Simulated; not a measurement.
Born–Oppenheimer molecular dynamics of CH5B (7 atoms, charge 0, multiplicity 1). It starts from a relaxed structure.

The calculation used an electronic-structure code, RKS r2SCAN-D4/def2-SVP.

```yaml
ensemble: NVT, Langevin thermostat
time_step: 0.5 fs
steps_asked: 250
set_temperature: 300 K
friction: 0.005 /fs
masses: H 10 u
seed: 566625
```

First frame:

```xyz
7
Properties=species:S:1:pos:R:3
B 0.020 0.016 -0.012
H 0.003 -0.041 1.198
C 1.362 0.078 -0.788
H 1.609 -1.000 -0.915
H 1.306 0.490 -1.806
H 2.211 0.512 -0.238
H -1.037 -0.055 -0.599
```

(1) What does the run give?

(2) What happens to the structure?

(3) How do temperature and energy run in time?

Answers

(1) The run went to its last step.

```yaml
steps_done: 250
time_covered: 125 fs
mean_temperature_over_the_second_half: 288 K
spread_of_the_potential_energy_over_the_second_half: 8.4 meV per atom
mean_potential_energy_of_the_second_half_above_the_start: 30.0 meV per atom
```

A run of 0.12 ps of so small a system gives no equilibrium averages.

(2) The same pairs are bonded in the first frame and the last. Pairs count as bonded within 1.25 times the sum of covalent radii (0.12 Å more for H–H). The details hang on the random start.

(3) 
```
time (fs)  T (K)  potential energy less start (eV)
        0    257                             0.000
        4    255                             0.027
        8    199                             0.087
       12    137                             0.130
       16     98                             0.155
       20     86                             0.173
       24    120                             0.179
       28    155                             0.161
       32    194                             0.137
       36    202                             0.115
       40    237                             0.104
       44    310                             0.076
       48    277                             0.080
       52    243                             0.128
       56    243                             0.154
       60    259                             0.143
       64    283                             0.168
       68    224                             0.257
       72    171                             0.303
       76    193                             0.274
       80    242                             0.236
       84    319                             0.194
       88    389                             0.136
       92    401                             0.086
       96    405                             0.117
      100    321                             0.193
      104    272                             0.233
      108    262                             0.220
      112    296                             0.223
      116    220                             0.277
      120    267                             0.244
      124    359                             0.186
```

The run took 6.2 min on 1 thread of Arm Neoverse V1, on a shared host, peak memory 0.095 GiB.
